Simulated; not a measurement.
The input, for the program:

```yaml
crystal:
  periodic: [false, false, false]
  atoms:
    - {symbol: C, position_ang: [0.000000, -0.017423, 0.554785]}
    - {symbol: Li, position_ang: [0.000000, -0.017423, -1.354230]}
    - {symbol: H, position_ang: [0.000000, 1.221172, 1.494949]}
    - {symbol: H, position_ang: [0.000000, -0.893583, 1.219840]}
basis:
  gaussian: {orbitals: "6-31G*"}
magnetization: {spin_polarized: false, initial_magnetization: 1}
correlation: {method: bccd, electrons: all}
```

```sh
$ dft run in.yaml --threads 1 --pin off --events-out ev --progress --plain --max-ram 2393MiB
```

The program prints:

```
347 factors; integrals over basis functions are off by at most 7.8e-4 eV
mean field evaluation 1: about -1259.7528 eV, gradient 1.7e1 eV
mean field evaluation 2: about -1259.7735 eV, gradient 1.7e1 eV
mean field evaluation 4: about -1260.4780 eV, gradient 7.1e0 eV
mean field evaluation 8: about -1260.6936 eV, gradient 2.8e-1 eV
mean field evaluation 16: about -1260.6281 eV, gradient 2.5e0 eV
mean field evaluation 32: about -1257.0503 eV, gradient 9.3e0 eV
mean field evaluation 64: about -1256.2491 eV, gradient 6.8e-1 eV
mean field -1260.69363567 eV, -46.3296365820 hartree, gradient 5.4e-6 eV, S^2 0.750000; 2 other end points of the search recorded, 0 dependent functions left out
mean field evaluation 96: about -1260.8296 eV, gradient 1.7e-1 eV
determinant -1260.69363567 eV, -46.3296365820 hartree, with singles and doubles -1264.86854432 eV, -46.4830616449 hartree
determinant -1258.42000134 eV, -46.2460820614 hartree, with singles and doubles -1262.34561595 eV, -46.3903457374 hartree
determinant -1257.64032659 eV, -46.2174295428 hartree, with singles and doubles -1262.05364918 eV, -46.3796161567 hartree
reference -1260.69363567 eV, -46.3296365820 hartree; 6, 5 occupied and 28, 29 virtual orbitals, 347 factors
second order -3.46861673 eV of doubles, -0.05915036 eV of singles
cycle   1  -4.16738634 eV  change   -1.3e-1 eV  update   2.2e-2
cycle   2  -4.16893914 eV  change   -1.6e-3 eV  update   7.3e-3
cycle   3  -4.17252822 eV  change   -3.6e-3 eV  update   4.7e-3
cycle   4  -4.17231872 eV  change    2.1e-4 eV  update   2.1e-3
cycle   5  -4.17228081 eV  change    3.8e-5 eV  update   9.1e-4
cycle   6  -4.17223077 eV  change    5.0e-5 eV  update   4.4e-4
cycle   7  -4.17210627 eV  change    1.2e-4 eV  update   2.0e-4
cycle   8  -4.17210595 eV  change    3.1e-7 eV  update   8.8e-5
cycle   9  -4.17207795 eV  change    2.8e-5 eV  update   4.5e-5
cycle  10  -4.17206252 eV  change    1.5e-5 eV  update   2.1e-5
cycle  11  -4.17206121 eV  change    1.3e-6 eV  update   9.7e-6
Total energy: -1264.86569688 eV, -46.4829570037 hartree
```

Ran on 1 thread of Arm Neoverse V1, shared host: 0.96 s wall, 0.17 GiB peak host memory.
